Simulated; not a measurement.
Cost against result

Saddle point of C$_{2}$H$_{6}$O$_{3}$, singlet (C₂H₄O₂ (CC(=O)O) + H₂O → C₂H₄O₂ (CC(=O)O) + H₂O; bonds formed: H1–O7, O5–H6; bonds broken: H1–O2, H6–O7), PBE0-D4/def2-TZVP structure:

H1  (-0.039, 1.052, -1.303)
O2  (-0.033, -0.195, -1.124)
C3  (-0.083, -0.308, 0.137)
C4  (-0.070, -1.677, 0.731)
O5  (-0.125, 0.695, 0.909)
H6  (-0.103, 1.672, 0.115)
O7  (-0.112, 2.166, -0.948)
H8  (-0.663, -2.356, 0.120)
H9  (-0.433, -1.655, 1.757)
H10  (0.960, -2.043, 0.729)
H11  (0.700, 2.650, -1.123)
(Å)

Barriers are electronic and count from the start structure reached by relaxing down the imaginary mode.

Program: an electronic-structure code. Basis: as named in each row. Cores are frozen in the correlated methods. B3LYP uses VWN-RPA correlation. Extrapolation: Hartree–Fock as exp(−7.88 √X), correlation as X^−2.97.

Times are rough, for one single point on 4 threads of a shared host (AMD EPYC 9R45).

The estimate by CCSD(T) at an estimated basis limit (MP2 extrapolated from triple and quadruple zeta, plus CCSD(T) − MP2 in triple zeta) is 15.18 kcal/mol.

```json
{"method": "HF", "basis": "STO-3G", "time (s)": "under 1", "barrier (kcal/mol)": "11.84", "method less estimate": "-3.34"}
{"method": "PBE-D4", "basis": "STO-3G", "time (s)": "under 1", "barrier (kcal/mol)": "-28.40", "method less estimate": "-43.58"}
{"method": "SPW92", "basis": "def2-SVP", "time (s)": "under 1", "barrier (kcal/mol)": "-1.28", "method less estimate": "-16.47"}
{"method": "B3LYP-D4", "basis": "6-31G", "time (s)": "under 1", "barrier (kcal/mol)": "10.94", "method less estimate": "-4.24"}
{"method": "PBE-D4", "basis": "def2-SVP", "time (s)": "under 1", "barrier (kcal/mol)": "5.95", "method less estimate": "-9.23"}
{"method": "PBE0-D4", "basis": "def2-SVP", "time (s)": "under 1", "barrier (kcal/mol)": "9.49", "method less estimate": "-5.69"}
{"method": "SPW92", "basis": "def2-TZVPP", "time (s)": "under 1", "barrier (kcal/mol)": "1.39", "method less estimate": "-13.79"}
{"method": "PBE-D4", "basis": "def2-TZVPP", "time (s)": "under 1", "barrier (kcal/mol)": "8.49", "method less estimate": "-6.69"}
{"method": "BLYP-D4", "basis": "def2-TZVPP", "time (s)": "under 1", "barrier (kcal/mol)": "11.44", "method less estimate": "-3.74"}
{"method": "BHLYP-D4", "basis": "def2-TZVPP", "time (s)": "under 1", "barrier (kcal/mol)": "17.05", "method less estimate": "1.87"}
{"method": "B3LYP-D4", "basis": "def2-TZVPP", "time (s)": "under 1", "barrier (kcal/mol)": "13.38", "method less estimate": "-1.81"}
{"method": "PBE0-D4", "basis": "def2-TZVPP", "time (s)": "1", "barrier (kcal/mol)": "11.41", "method less estimate": "-3.77"}
{"method": "CAM-B3LYP-D4", "basis": "def2-TZVPP", "time (s)": "1", "barrier (kcal/mol)": "13.07", "method less estimate": "-2.11"}
{"method": "r2SCAN-D4", "basis": "def2-TZVPP", "time (s)": "1", "barrier (kcal/mol)": "9.85", "method less estimate": "-5.33"}
{"method": "wB97M-V", "basis": "def2-SVP", "time (s)": "1", "barrier (kcal/mol)": "12.15", "method less estimate": "-3.03"}
{"method": "r2SCAN0-D4", "basis": "def2-TZVPP", "time (s)": "1", "barrier (kcal/mol)": "12.12", "method less estimate": "-3.06"}
{"method": "B2PLYP", "basis": "def2-TZVPP", "time (s)": "2", "barrier (kcal/mol)": "13.94", "method less estimate": "-1.25"}
{"method": "PBE-QIDH", "basis": "def2-TZVPP", "time (s)": "2", "barrier (kcal/mol)": "13.12", "method less estimate": "-2.06"}
{"method": "RPA on PBE", "basis": "def2-TZVPP", "time (s)": "2", "barrier (kcal/mol)": "13.90", "method less estimate": "-1.28"}
{"method": "CCSD(T)", "basis": "def2-SVP", "time (s)": "2", "barrier (kcal/mol)": "15.09", "method less estimate": "-0.10"}
{"method": "wB97X-V", "basis": "def2-TZVPP", "time (s)": "2", "barrier (kcal/mol)": "13.86", "method less estimate": "-1.32"}
{"method": "wB97M-V", "basis": "def2-TZVPP", "time (s)": "2", "barrier (kcal/mol)": "14.45", "method less estimate": "-0.73"}
{"method": "B97M-V", "basis": "def2-TZVPP", "time (s)": "2", "barrier (kcal/mol)": "15.45", "method less estimate": "0.26"}
{"method": "MP2", "basis": "def2-QZVPP", "time (s)": "8", "barrier (kcal/mol)": "13.40", "method less estimate": "-1.78"}
{"method": "CCSD(T)", "basis": "def2-TZVPP", "time (s)": "43", "barrier (kcal/mol)": "14.70", "method less estimate": "-0.49"}
```

All methods are single points on the PBE0-D4 structures; a negative value means that the method puts the saddle structure below the start.

No T1 diagnostic of these runs exceeds 0.016.
